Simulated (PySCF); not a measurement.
# SiNH4 (SMILES N[SiH2]): FCI/STO-6G

Aim: the vertical ionisation energy of SiNH4 at FCI/STO-6G, from 2 runs. 

The results are computed with PySCF 2.14.0.

4 further runs of the same task are left out: 4 set aside as unsound or not needed.

## Step 1: The structure to begin with

SiNH4: 6 atoms, total charge 0, spin state doublet. As SMILES, `N[SiH2]`. Geometry: relaxed at PBE0-D4/def2-TZVP. This is one conformer, not always the lowest.

Bond lengths: N1–Si2 1.725 Å, N1–H3 1.008 Å, N1–H4 1.008 Å, Si2–H5 1.493 Å, Si2–H6 1.493 Å. Angles: N1–Si2–H5 107.3°, N1–Si2–H6 107.3°, Si2–N1–H3 119.9°, Si2–N1–H4 119.9°, H5–Si2–H6 110.5°, H3–N1–H4 110.9°.

## Step 2: The energy at FCI/STO-6G

Contents of mol.xyz:

```xyz
6

N     -0.062300    -0.863500     0.020900
Si     0.307400     0.815300     0.161600
H      0.565000    -1.475900    -0.476400
H     -0.503600    -1.346500     0.787600
H      0.657400     1.307800    -1.204100
H     -0.921600     1.498900     0.664300
```

Contents of calc.py:

```python
from pyscf import gto, mcscf

molecule = gto.M(
    atom='mol.xyz',
    charge=0,
    spin=1,
    max_memory=1860,
    basis='sto-6g',
    verbose=4,
)

mf = molecule.ROHF()
mf.conv_tol = 1e-10
mf.kernel()
if not mf.converged:
    mf = mf.newton().run(mf.mo_coeff, mf.mo_occ)

cas = mcscf.CASCI(mf, mf.mo_coeff.shape[-1] - 6, (molecule.nelec[0] - 6, molecule.nelec[1] - 6))  # full CI above the frozen core
cas.fix_spin_(ss=0.75)
cas.kernel()
e_final = cas.e_tot
print('Final energy', e_final)
```

Started as:

```bash
OMP_NUM_THREADS=1 python calc.py
```

Standard output:

```text
PySCF version 2.14.0

[INPUT] num. atoms = 6
[INPUT] num. electrons = 25
[INPUT] charge = 0
[INPUT] spin (= nelec alpha-beta = 2S) = 1
[INPUT] symmetry False subgroup None
[INPUT] Mole.unit = angstrom
[INPUT] Symbol           X                Y                Z      unit          X                Y                Z       unit  Magmom
[INPUT]  1 N     -0.062300000000  -0.863500000000   0.020900000000 AA   -0.117729937560  -1.631778508562   0.039495276003 Bohr   0.0
[INPUT]  2 Si     0.307400000000   0.815300000000   0.161600000000 AA    0.580901810691   1.540693709358   0.305379741730 Bohr   0.0
[INPUT]  3 H      0.565000000000  -1.475900000000  -0.476400000000 AA    1.067695260379  -2.789046787246  -0.900265525743 Bohr   0.0
[INPUT]  4 H     -0.503600000000  -1.346500000000   0.787600000000 AA   -0.951666076331  -2.544516226727   1.488348295707 Bohr   0.0
[INPUT]  5 H      0.657400000000   1.307800000000  -1.204100000000 AA    1.242305954289   2.471383825706  -2.275419226589 Bohr   0.0
[INPUT]  6 H     -0.921600000000   1.498900000000   0.664300000000 AA   -1.741571596399   2.832510488111   1.255345064549 Bohr   0.0

nuclear repulsion = 57.591071242576
number of shells = 12
number of NR pGTOs = 108
number of NR cGTOs = 18
basis = sto-6g
ecp = {}

******** <class 'pyscf.scf.rohf.ROHF'> ********
method = ROHF
initial guess = minao
damping factor = 0
level_shift factor = 0
DIIS = <class 'pyscf.scf.diis.CDIIS'>
diis_start_cycle = 1
diis_space = 8
diis_damp = 0
SCF conv_tol = 1e-10
SCF conv_tol_grad = None
SCF max_cycles = 50
direct_scf = True
direct_scf_tol = 1e-13
num. doubly occ = 12  num. singly occ = 1
Set gradient conv threshold to 1e-05
init E= -344.241120731202
  HOMO = -0.0122734634151123  LUMO = 0.356794134802167  gap/eV = 10.04284
cycle= 1 E= -344.405432978095  delta_E= -0.164  |g|= 0.262  |ddm|= 2.02
  HOMO = 0.0340241530584996  LUMO = 0.562102934040692  gap/eV = 14.36976
cycle= 2 E= -344.432066672059  delta_E= -0.0266  |g|= 0.0672  |ddm|= 0.375
  HOMO = 0.0196048796223574  LUMO = 0.535080988286426  gap/eV = 14.02682
cycle= 3 E= -344.435830084531  delta_E= -0.00376  |g|= 0.0296  |ddm|= 0.144
  HOMO = 0.0099570862652818  LUMO = 0.538126520777156  gap/eV = 14.37222
cycle= 4 E= -344.436416737126  delta_E= -0.000587  |g|= 0.0073  |ddm|= 0.0558
  HOMO = 0.00926615776487882  LUMO = 0.53957845269726  gap/eV = 14.43053
cycle= 5 E= -344.436472400769  delta_E= -5.57e-05  |g|= 0.00159  |ddm|= 0.0199
  HOMO = 0.00876067826246352  LUMO = 0.539490433838957  gap/eV = 14.44189
cycle= 6 E= -344.436475055157  delta_E= -2.65e-06  |g|= 0.000162  |ddm|= 0.00525
  HOMO = 0.00877293252905498  LUMO = 0.539497454970314  gap/eV = 14.44175
cycle= 7 E= -344.436475076693  delta_E= -2.15e-08  |g|= 2.86e-05  |ddm|= 0.000405
  HOMO = 0.00877505408963142  LUMO = 0.539499013754524  gap/eV = 14.44173
cycle= 8 E= -344.436475077554  delta_E= -8.61e-10  |g|= 6.64e-06  |ddm|= 8.43e-05
  HOMO = 0.00877440698917809  LUMO = 0.539499165234693  gap/eV = 14.44176
cycle= 9 E= -344.436475077597  delta_E= -4.27e-11  |g|= 8.19e-07  |ddm|= 2.08e-05
  HOMO = 0.00877405813488141  LUMO = 0.539499230042367  gap/eV = 14.44177
Extra cycle  E= -344.436475077597  delta_E= -2.27e-13  |g|= 2.26e-07  |ddm|= 1.39e-06
converged SCF energy = -344.436475077597

******** <class 'pyscf.mcscf.casci.CASCI'> ********
CAS (7e+6e, 12o), ncore = 6, nvir = 0
natorb = False
canonicalization = True
sorting_mo_energy = False
******** <class 'pyscf.fci.addons.SpinPenaltyFCISolver'> ********
max. cycles = 200
conv_tol = 1e-08
davidson only = True
linear dependence = 1e-12
level shift = 0.001
max iter space = 12
nroots = 1
pspace_size = 400
spin = None
Density matrix diagonal elements [1.98717812 1.9813111  1.97570941 1.96910779 1.9669883  1.97920155
 1.01327392 0.0244294  0.03075295 0.02626972 0.02363022 0.02214753]
CASCI converged
CASCI E = -344.543744412420  E(CI) = -34.7944298524646  S^2 = 0.7500000
Final energy -344.5437444124205
```

It took 15 s on 1 thread of Arm Neoverse V1, shared host; peak memory 0.28 GiB.

## Step 3: The singlet cation at the same level

Contents of input.xyz:

```xyz
6

N     -0.062300    -0.863500     0.020900
Si     0.307400     0.815300     0.161600
H      0.565000    -1.475900    -0.476400
H     -0.503600    -1.346500     0.787600
H      0.657400     1.307800    -1.204100
H     -0.921600     1.498900     0.664300
```

Contents of job.py:

```python
from pyscf import gto, mcscf
from pyscf import fci

mol = gto.Mole()
mol.atom = 'input.xyz'
mol.basis = 'sto-6g'
mol.max_memory = 1860
mol.verbose = 4
mol.charge = 1
mol.build()

mf = mol.RHF()
mf.conv_tol = 1e-10
mf.kernel()
if not mf.converged:
    mf = mf.newton().run(mf.mo_coeff, mf.mo_occ)

cas = mcscf.CASCI(mf, mf.mo_coeff.shape[-1] - 6, (mol.nelec[0] - 6, mol.nelec[1] - 6))  # full CI above the frozen core
cas.fcisolver = fci.direct_spin0.FCI(mol)  # even spin states alone
cas.kernel()
print('<S^2> = %.4f' % cas.fcisolver.spin_square(cas.ci, cas.ncas, cas.nelecas)[0])
e_final = cas.e_tot
print('Final energy', e_final)
```

Started as:

```bash
OMP_NUM_THREADS=1 python job.py
```

Standard output:

```text
PySCF version 2.14.0

[INPUT] num. atoms = 6
[INPUT] num. electrons = 24
[INPUT] charge = 1
[INPUT] spin (= nelec alpha-beta = 2S) = 0
[INPUT] symmetry False subgroup None
[INPUT] Mole.unit = angstrom
[INPUT] Symbol           X                Y                Z      unit          X                Y                Z       unit  Magmom
[INPUT]  1 N     -0.062300000000  -0.863500000000   0.020900000000 AA   -0.117729937560  -1.631778508562   0.039495276003 Bohr   0.0
[INPUT]  2 Si     0.307400000000   0.815300000000   0.161600000000 AA    0.580901810691   1.540693709358   0.305379741730 Bohr   0.0
[INPUT]  3 H      0.565000000000  -1.475900000000  -0.476400000000 AA    1.067695260379  -2.789046787246  -0.900265525743 Bohr   0.0
[INPUT]  4 H     -0.503600000000  -1.346500000000   0.787600000000 AA   -0.951666076331  -2.544516226727   1.488348295707 Bohr   0.0
[INPUT]  5 H      0.657400000000   1.307800000000  -1.204100000000 AA    1.242305954289   2.471383825706  -2.275419226589 Bohr   0.0
[INPUT]  6 H     -0.921600000000   1.498900000000   0.664300000000 AA   -1.741571596399   2.832510488111   1.255345064549 Bohr   0.0

nuclear repulsion = 57.591071242576
number of shells = 12
number of NR pGTOs = 108
number of NR cGTOs = 18
basis = sto-6g
ecp = {}

******** <class 'pyscf.scf.hf.RHF'> ********
method = RHF
initial guess = minao
damping factor = 0
level_shift factor = 0
DIIS = <class 'pyscf.scf.diis.CDIIS'>
diis_start_cycle = 1
diis_space = 8
diis_damp = 0
SCF conv_tol = 1e-10
SCF conv_tol_grad = None
SCF max_cycles = 50
direct_scf = True
direct_scf_tol = 1e-13
Set gradient conv threshold to 1e-05
Initial guess from minao.
init E= -344.241120731202
  HOMO = -0.305010011025608  LUMO = -0.0122734634151155  gap/eV = 7.96577
cycle= 1 E= -344.226341165862  delta_E= 0.0148  |g|= 0.258  |ddm|= 2.72
  HOMO = -0.573447309923254  LUMO = -0.176529529667703  gap/eV = 10.80068
cycle= 2 E= -344.248540334561  delta_E= -0.0222  |g|= 0.141  |ddm|= 0.572
  HOMO = -0.621082219011018  LUMO = -0.161455844516284  gap/eV = 12.50707
cycle= 3 E= -344.255057520305  delta_E= -0.00652  |g|= 0.0209  |ddm|= 0.203
  HOMO = -0.611392336549864  LUMO = -0.152340849561971  gap/eV = 12.49143
cycle= 4 E= -344.255323125728  delta_E= -0.000266  |g|= 0.005  |ddm|= 0.044
  HOMO = -0.613076097036492  LUMO = -0.153439408094523  gap/eV = 12.50735
cycle= 5 E= -344.255351201752  delta_E= -2.81e-05  |g|= 0.00183  |ddm|= 0.0157
  HOMO = -0.613197370896952  LUMO = -0.153450584167612  gap/eV = 12.51035
cycle= 6 E= -344.25535590762  delta_E= -4.71e-06  |g|= 0.000395  |ddm|= 0.00759
  HOMO = -0.613259899401797  LUMO = -0.153382043016052  gap/eV = 12.51391
cycle= 7 E= -344.255356128121  delta_E= -2.21e-07  |g|= 5.68e-05  |ddm|= 0.00174
  HOMO = -0.613265725968642  LUMO = -0.153391923382839  gap/eV = 12.51380
cycle= 8 E= -344.255356131743  delta_E= -3.62e-09  |g|= 1.71e-05  |ddm|= 0.000212
  HOMO = -0.613267069570499  LUMO = -0.153393125660389  gap/eV = 12.51381
cycle= 9 E= -344.255356132016  delta_E= -2.73e-10  |g|= 4.33e-06  |ddm|= 6.01e-05
  HOMO = -0.61326621784356  LUMO = -0.153393580077822  gap/eV = 12.51377
cycle= 10 E= -344.255356132039  delta_E= -2.3e-11  |g|= 9.61e-07  |ddm|= 1.98e-05
  HOMO = -0.613266162280049  LUMO = -0.153393712565123  gap/eV = 12.51377
Extra cycle  E= -344.255356132039  delta_E= -3.41e-13  |g|= 4.13e-07  |ddm|= 2.15e-06
converged SCF energy = -344.255356132039

******** <class 'pyscf.mcscf.casci.CASCI'> ********
CAS (6e+6e, 12o), ncore = 6, nvir = 0
natorb = False
canonicalization = True
sorting_mo_energy = False
******** <class 'pyscf.fci.direct_spin0.FCISolver'> ********
max. cycles = 100
conv_tol = 1e-10
davidson only = False
linear dependence = 1e-14
level shift = 0.001
max iter space = 12
nroots = 1
pspace_size = 400
spin = None
Density matrix diagonal elements [1.98558715 1.97346989 1.97550673 1.95793011 1.95789854 1.84494767
 0.16853308 0.02949894 0.02787559 0.03146317 0.02457563 0.02271351]
CASCI converged
CASCI E = -344.410002102117  E(CI) = -34.6582251118002  S^2 = 0.0000000
<S^2> = 0.0000
Final energy -344.4100021021171
```

It took 13 s on 1 thread of Arm Neoverse V1, shared host; peak memory 0.3 GiB.

## Step 4: Outcome

Level: FCI/STO-6G, 6 core orbitals frozen.

| quantity | value |
| --- | --- |
| doublet SiNH4: total energy | -344.54374 Eh |
| doublet SiNH4: dipole moment (Hartree–Fock density) | 1.61 D |
| doublet SiNH4: correlation energy (6 core orbitals frozen) | -107.3 mEh |
| singlet cation: total energy | -344.41000 Eh |
| singlet cation: HOMO energy (Hartree–Fock orbitals) | -16.69 eV |
| singlet cation: LUMO energy (Hartree–Fock orbitals) | -4.17 eV |
| singlet cation: HOMO–LUMO gap (Hartree–Fock orbitals) | 12.51 eV |
| singlet cation: correlation energy (6 core orbitals frozen) | -154.6 mEh |
| vertical ionisation energy (to the singlet cation) | 3.639 eV |

**Reading.** Removing an electron at fixed nuclei costs 3.64 eV (351 kJ/mol). Only the singlet of the ionised species was computed; a triplet could lie lower. In a minimal basis such a difference can be off by several eV, whatever the method. Mulliken charges (doublet SiNH4) of the mean-field density run from -0.62 on N1 to +0.69 on Si2; they depend strongly on the basis. Mulliken charges (singlet cation) of the mean-field density run from -0.52 on N1 to +1.04 on Si2.
